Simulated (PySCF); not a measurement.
PySCF input file for CH2, SMILES [CH2], multiplicity 3, ωB97X/def2-TZVPD. Coordinates come from a r2SCAN-D4/def2-TZVPD optimisation. The isomer is the one that the SMILES or the coordinates give; other isomers of the formula were not compared.

```python
import numpy as np
from pyscf import gto, scf, dft, lo
from pyscf.data import radii
from pyscf.prop.polarizability import uks as pol

mol = gto.M(
    atom='''
    C     0.00000000    0.00000000   -0.10522858
    H     0.00000000   -0.99370603    0.31568575
    H     0.00000000    0.99370603    0.31568575
    ''',
    basis='def2-TZVPD',
    charge=0,
    spin=2,
    max_memory=1600,
    verbose=4,
)
mf = dft.UKS(mol, xc='wb97x').density_fit(auxbasis='def2-universal-jkfit')
mf.grids.level = 3
mf.conv_tol = 1e-10
mf.max_cycle = 100
mf.kernel()
fine, coarse = mf.grids, dft.Grids(mol).set(level=1).build(with_non0tab=True)
for _ in range(3):  # follow internal instabilities
    mf.grids = coarse
    mo, _, stable, _ = mf.stability(return_status=True, nroots=4)
    mf.grids = fine
    if stable:
        break
    mf.kernel(mf.make_rdm1(mo, mf.mo_occ))
mf.analyze()

# [left out here: the lines that compute and print the populations, bond orders and multipoles]
```

Program output:

```
PySCF version 2.14.0

[INPUT] verbose = 4
[INPUT] num. atoms = 3
[INPUT] num. electrons = 8
[INPUT] charge = 0
[INPUT] spin (= nelec alpha-beta = 2S) = 2
[INPUT] symmetry False subgroup None
[INPUT] Mole.unit = angstrom
[INPUT] Symbol           X                Y                Z      unit          X                Y                Z       unit  Magmom
[INPUT]  1 C      0.000000000000   0.000000000000  -0.105228580000 AA    0.000000000000   0.000000000000  -0.198853196677 Bohr   0.0
[INPUT]  2 H      0.000000000000  -0.993706030000   0.315685750000 AA    0.000000000000  -1.877832245029   0.596559608928 Bohr   0.0
[INPUT]  3 H      0.000000000000   0.993706030000   0.315685750000 AA    0.000000000000   1.877832245029   0.596559608928 Bohr   0.0

nuclear repulsion = 6.15050144529157
number of shells = 23
number of NR pGTOs = 74
number of NR cGTOs = 55
basis = def2-TZVPD
ecp = {}


[settings echo left out]
init E= -38.9269328320472
  alpha nocc = 5  HOMO = -0.147668645864787  LUMO = 0.0723826800236331
  beta  nocc = 3  HOMO = -0.490701773138746  LUMO = -0.192289405015583

WARN: HOMO -0.147668645864787 >= LUMO -0.192289405015583

cycle= 1 E= -39.1399834280227  delta_E= -0.213  |g|= 0.104  |ddm|= 0.768
  alpha nocc = 5  HOMO = -0.36633506536689  LUMO = 0.107971747768637
  beta  nocc = 3  HOMO = -0.564419390736216  LUMO = -0.0245519395180871
  HOMO = -0.366335065367  LUMO = -0.0245519395181  gap/eV = 9.30039
cycle= 2 E= -39.1495352164759  delta_E= -0.00955  |g|= 0.039  |ddm|= 0.332
  alpha nocc = 5  HOMO = -0.344084133840681  LUMO = 0.114793116917255
  beta  nocc = 3  HOMO = -0.53859908724132  LUMO = -0.00155405576607492
  HOMO = -0.344084133841  LUMO = -0.00155405576607  gap/eV = 9.32072
cycle= 3 E= -39.1507677757815  delta_E= -0.00123  |g|= 0.0148  |ddm|= 0.0603
  alpha nocc = 5  HOMO = -0.350661994067401  LUMO = 0.113893071672294
  beta  nocc = 3  HOMO = -0.541067600289232  LUMO = -0.00462850381484969
  HOMO = -0.350661994067  LUMO = -0.00462850381485  gap/eV = 9.41605
cycle= 4 E= -39.1510175972101  delta_E= -0.00025  |g|= 0.00419  |ddm|= 0.0341
  alpha nocc = 5  HOMO = -0.350170287434871  LUMO = 0.112479300549438
  beta  nocc = 3  HOMO = -0.540613256258162  LUMO = -0.00418011082768643
  HOMO = -0.350170287435  LUMO = -0.00418011082769  gap/eV = 9.41487
cycle= 5 E= -39.1510428962444  delta_E= -2.53e-05  |g|= 0.00108  |ddm|= 0.0151
  alpha nocc = 5  HOMO = -0.350335769469378  LUMO = 0.112170190410502
  beta  nocc = 3  HOMO = -0.540333382123439  LUMO = -0.00433835900696522
  HOMO = -0.350335769469  LUMO = -0.00433835900697  gap/eV = 9.41507
cycle= 6 E= -39.1510445890101  delta_E= -1.69e-06  |g|= 0.000192  |ddm|= 0.00403
  alpha nocc = 5  HOMO = -0.350339359259763  LUMO = 0.112124197632546
  beta  nocc = 3  HOMO = -0.540289730185002  LUMO = -0.00425201074856218
  HOMO = -0.35033935926  LUMO = -0.00425201074856  gap/eV = 9.41752
cycle= 7 E= -39.1510446445192  delta_E= -5.55e-08  |g|= 3.01e-05  |ddm|= 0.000459
  alpha nocc = 5  HOMO = -0.350346534271111  LUMO = 0.112117507427815
  beta  nocc = 3  HOMO = -0.540295836207651  LUMO = -0.0042690790143709
  HOMO = -0.350346534271  LUMO = -0.00426907901437  gap/eV = 9.41725
cycle= 8 E= -39.1510446461783  delta_E= -1.66e-09  |g|= 7.22e-06  |ddm|= 0.000141
  alpha nocc = 5  HOMO = -0.350345343497317  LUMO = 0.112118750246516
  beta  nocc = 3  HOMO = -0.54029522685353  LUMO = -0.00426632196820265
  HOMO = -0.350345343497  LUMO = -0.0042663219682  gap/eV = 9.41729
cycle= 9 E= -39.1510446462809  delta_E= -1.03e-10  |g|= 1.7e-06  |ddm|= 4.37e-05
  alpha nocc = 5  HOMO = -0.35034540881837  LUMO = 0.112118577698549
  beta  nocc = 3  HOMO = -0.540295554988948  LUMO = -0.00426698761394917
  HOMO = -0.350345408818  LUMO = -0.00426698761395  gap/eV = 9.41727
cycle= 10 E= -39.1510446462867  delta_E= -5.81e-12  |g|= 2.87e-07  |ddm|= 6.78e-06
  alpha nocc = 5  HOMO = -0.350345370641822  LUMO = 0.112118533267381
  beta  nocc = 3  HOMO = -0.540295568427204  LUMO = -0.0042668890014177
  HOMO = -0.350345370642  LUMO = -0.00426688900142  gap/eV = 9.41728
Extra cycle  E= -39.151044646287  delta_E= -2.7e-13  |g|= 1.23e-07  |ddm|= 1.31e-06
converged SCF energy = -39.151044646287  <S^2> = 2.0069139  2S+1 = 3.0046057
tot grids = 10128
uhf_internal: lowest eigs of H = [0.46620111 0.50275587 0.5392515  0.54340326]
<class 'pyscf.df.df_jk.DFUKS'> wavefunction is stable in the internal stability analysis
**** SCF Summaries ****
Total Energy =                         -39.151044646286991
Nuclear Repulsion Energy =               6.150501445291566
One-electron Energy =                  -63.953831912859997
Two-electron Energy =                   18.652285821281438
Two-electron Coulomb Energy =           24.728685147429189
DFT Exchange-Correlation Energy =       -6.076399326147753
HOMO-LUMO gap [eV] =                     9.417275157132526
**** MO energy ****
                             alpha | beta                alpha | beta
MO #1   energy= -10.2955161296357  | -10.2771070591175  occ= 1 | 1
[...]
MO #21  energy= 0.482123640283324  | 0.505098484138486  occ= 0 | 0
MO #22  energy= 0.534524282327553  | 0.537485647083564  occ= 0 | 0
MO #23  energy= 0.573849797595212  | 0.622082440063586  occ= 0 | 0
MO #24  energy= 0.767972594432898  | 0.784594027650037  occ= 0 | 0
MO #25  energy= 0.814982859428607  | 0.840409472596324  occ= 0 | 0
MO #26  energy= 0.877787439302146  | 0.922707821405535  occ= 0 | 0
MO #27  energy= 0.914862741329617  | 0.965036063608016  occ= 0 | 0
MO #28  energy= 0.915423052541707  | 0.967089277604817  occ= 0 | 0
MO #29  energy= 0.967858378471526  | 0.989254245428238  occ= 0 | 0
MO #30  energy= 1.07597304758623   | 1.09228642807893   occ= 0 | 0
MO #31  energy= 1.52322485193707   | 1.6065641030274    occ= 0 | 0
MO #32  energy= 1.64301383842861   | 1.72464977618533   occ= 0 | 0
MO #33  energy= 1.72449654339674   | 1.76090550938984   occ= 0 | 0
MO #34  energy= 1.82067086990039   | 1.84966101966986   occ= 0 | 0
MO #35  energy= 1.92157331525303   | 1.94331410120063   occ= 0 | 0
MO #36  energy= 1.93238601021326   | 1.94679637192718   occ= 0 | 0
MO #37  energy= 2.08808966482568   | 2.10702158139519   occ= 0 | 0
MO #38  energy= 2.1689977396721    | 2.18613082446029   occ= 0 | 0
MO #39  energy= 2.42791136930342   | 2.45995229087503   occ= 0 | 0
MO #40  energy= 2.45684043415189   | 2.46723000913941   occ= 0 | 0
MO #41  energy= 2.66648536125663   | 2.69740113346245   occ= 0 | 0
MO #42  energy= 2.71020887488158   | 2.74255913321538   occ= 0 | 0
MO #43  energy= 2.751266225434     | 2.84555072917282   occ= 0 | 0
MO #44  energy= 2.77266947632675   | 2.86691551692753   occ= 0 | 0
MO #45  energy= 3.11543203449596   | 3.19771845380644   occ= 0 | 0
MO #46  energy= 3.1498671197916    | 3.23148057086993   occ= 0 | 0
MO #47  energy= 3.1505284047756    | 3.28309140610603   occ= 0 | 0
MO #48  energy= 3.15331020837652   | 3.28689734758207   occ= 0 | 0
MO #49  energy= 3.24805745191998   | 3.32327140666788   occ= 0 | 0
MO #50  energy= 3.32987758707961   | 3.39281757300653   occ= 0 | 0
MO #51  energy= 3.60836713686172   | 3.64317547989441   occ= 0 | 0
MO #52  energy= 3.62138724016301   | 3.67949349197255   occ= 0 | 0
MO #53  energy= 4.23866603910759   | 4.3014383485427    occ= 0 | 0
MO #54  energy= 4.55759734033258   | 4.59755217219062   occ= 0 | 0
MO #55  energy= 21.9632078384958   | 22.0038431932706   occ= 0 | 0

To work with the spin densities directly, `use mulliken_meta_spin()` only printing them here.

 ** Mulliken spin pop alpha/beta on meta-lowdin orthogonal AOs **
 ** Mulliken Spin Density (per AO)  **
spin_pop of  0 C 1s       -0.00003
spin_pop of  0 C 2s        0.17492
spin_pop of  0 C 3s        0.00229
spin_pop of  0 C 4s       -0.00003
spin_pop of  0 C 5s       -0.00003
spin_pop of  0 C 6s        0.00001
spin_pop of  0 C 2px       0.98965
spin_pop of  0 C 2py       0.03860
spin_pop of  0 C 2pz       0.85362
spin_pop of  0 C 3px       0.00467
spin_pop of  0 C 3py       0.00098
spin_pop of  0 C 3pz       0.00148
spin_pop of  0 C 4px       0.00019
spin_pop of  0 C 4py       0.00011
spin_pop of  0 C 4pz       0.00015
spin_pop of  0 C 3dxy      0.00000
spin_pop of  0 C 3dyz     -0.00005
spin_pop of  0 C 3dz^2    -0.00003
spin_pop of  0 C 3dxz      0.00013
spin_pop of  0 C 3dx2-y2   -0.00054
spin_pop of  0 C 4dxy      0.00000
spin_pop of  0 C 4dyz     -0.00004
spin_pop of  0 C 4dz^2    -0.00001
spin_pop of  0 C 4dxz      0.00002
spin_pop of  0 C 4dx2-y2   -0.00016
spin_pop of  0 C 5dxy     -0.00000
spin_pop of  0 C 5dyz      0.00003
spin_pop of  0 C 5dz^2     0.00002
spin_pop of  0 C 5dxz      0.00000
spin_pop of  0 C 5dx2-y2    0.00010
spin_pop of  0 C 4f-3     -0.00017
spin_pop of  0 C 4f-2      0.00000
spin_pop of  0 C 4f-1     -0.00005
spin_pop of  0 C 4f+0      0.00002
spin_pop of  0 C 4f+1      0.00000
spin_pop of  0 C 4f+2      0.00007
spin_pop of  0 C 4f+3      0.00012
spin_pop of  1 H 1s       -0.03783
spin_pop of  1 H 2s        0.00094
spin_pop of  1 H 3s        0.00024
spin_pop of  1 H 2px       0.00181
spin_pop of  1 H 2py       0.00008
spin_pop of  1 H 2pz       0.00047
spin_pop of  1 H 3px       0.00080
spin_pop of  1 H 3py       0.00008
spin_pop of  1 H 3pz       0.00038
spin_pop of  2 H 1s       -0.03783
spin_pop of  2 H 2s        0.00094
spin_pop of  2 H 3s        0.00024
spin_pop of  2 H 2px       0.00181
spin_pop of  2 H 2py       0.00008
spin_pop of  2 H 2pz       0.00047
spin_pop of  2 H 3px       0.00080
spin_pop of  2 H 3py       0.00008
spin_pop of  2 H 3pz       0.00038
 ** Mulliken Spin Density (per atom)  **
spin density of  0 C =      2.06606
spin density of  1 H =     -0.03303
spin density of  2 H =     -0.03303
 ** Mulliken pop alpha/beta on meta-lowdin orthogonal AOs **
 ** Mulliken pop       alpha | beta **
pop of  0 C 1s        0.99995 | 0.99997
pop of  0 C 2s        0.70546 | 0.53054
pop of  0 C 3s        0.00301 | 0.00071
pop of  0 C 4s        0.00025 | 0.00028
pop of  0 C 5s        0.00000 | 0.00003
pop of  0 C 6s        0.00001 | 0.00000
pop of  0 C 2px       0.98965 | 0.00000
pop of  0 C 2py       0.58019 | 0.54159
pop of  0 C 2pz       0.87949 | 0.02586
pop of  0 C 3px       0.00467 | 0.00000
pop of  0 C 3py       0.00309 | 0.00211
pop of  0 C 3pz       0.00207 | 0.00059
pop of  0 C 4px       0.00019 | 0.00000
pop of  0 C 4py       0.00013 | 0.00002
pop of  0 C 4pz       0.00016 | 0.00000
pop of  0 C 3dxy      0.00000 | 0.00000
pop of  0 C 3dyz      0.00150 | 0.00155
pop of  0 C 3dz^2     0.00005 | 0.00008
pop of  0 C 3dxz      0.00013 | 0.00000
pop of  0 C 3dx2-y2    0.00078 | 0.00132
pop of  0 C 4dxy      0.00000 | 0.00000
pop of  0 C 4dyz      0.00000 | 0.00004
pop of  0 C 4dz^2     0.00003 | 0.00004
pop of  0 C 4dxz      0.00002 | 0.00000
pop of  0 C 4dx2-y2    0.00005 | 0.00021
pop of  0 C 5dxy     -0.00000 | 0.00000
pop of  0 C 5dyz      0.00003 | 0.00001
pop of  0 C 5dz^2     0.00003 | 0.00001
pop of  0 C 5dxz      0.00000 | 0.00000
pop of  0 C 5dx2-y2    0.00015 | 0.00005
pop of  0 C 4f-3      0.00020 | 0.00037
pop of  0 C 4f-2      0.00000 | 0.00000
pop of  0 C 4f-1      0.00002 | 0.00007
pop of  0 C 4f+0      0.00010 | 0.00008
pop of  0 C 4f+1      0.00000 | 0.00000
pop of  0 C 4f+2      0.00027 | 0.00020
pop of  0 C 4f+3      0.00012 | 0.00000
pop of  1 H 1s        0.40445 | 0.44228
pop of  1 H 2s        0.00337 | 0.00243
pop of  1 H 3s        0.00152 | 0.00128
pop of  1 H 2px       0.00181 | 0.00000
pop of  1 H 2py       0.00071 | 0.00064
pop of  1 H 2pz       0.00075 | 0.00027
pop of  1 H 3px       0.00080 | 0.00000
pop of  1 H 3py       0.00025 | 0.00016
pop of  1 H 3pz       0.00043 | 0.00005
pop of  2 H 1s        0.40445 | 0.44228
pop of  2 H 2s        0.00337 | 0.00243
pop of  2 H 3s        0.00152 | 0.00128
pop of  2 H 2px       0.00181 | 0.00000
pop of  2 H 2py       0.00071 | 0.00064
pop of  2 H 2pz       0.00075 | 0.00027
pop of  2 H 3px       0.00080 | 0.00000
pop of  2 H 3py       0.00025 | 0.00016
pop of  2 H 3pz       0.00043 | 0.00005
In total             5.00000 | 3.00000
 [note: PySCF takes these on meta-Lowdin orbitals]
 ** Mulliken atomic charges   ( Nelec_alpha | Nelec_beta ) **
charge of  0C =     -0.27756  (     4.17181      2.10575 )
charge of  1H =      0.13878  (     0.41410      0.44713 )
charge of  2H =      0.13878  (     0.41410      0.44713 )
Dipole moment(X, Y, Z, Debye): -0.00000,  0.00000,  0.63066
Mulliken charges [-0.603   0.3015  0.3015] spin [1.7149 0.1425 0.1425]
lowdin charges [ 0.1195 -0.0597 -0.0597] spin [1.7378 0.1311 0.1311]
meta_lowdin charges [-0.2776  0.1388  0.1388] spin [ 2.0661 -0.033  -0.033 ]
bond order C1-H2: Mayer 0.905, Wiberg (Lowdin) 1.246
bond order C1-H3: Mayer 0.905, Wiberg (Lowdin) 1.246
bond order H2-H3: Mayer 0.014, Wiberg (Lowdin) 0.181
dipole / D [-0.      0.      0.6307] traceless quadrupole (Buckingham) / D A [[-1.4587 -0.      0.    ]
 [-0.      2.1319  0.    ]
 [ 0.      0.     -0.6733]]
ESP charges [-0.3774  0.1887  0.1887]
Isotropic polarizability 14.4597376746
Polarizability anisotropy 1.64988481697
```

Self-consistency was reached.

Cost: very roughly 4 core-seconds.
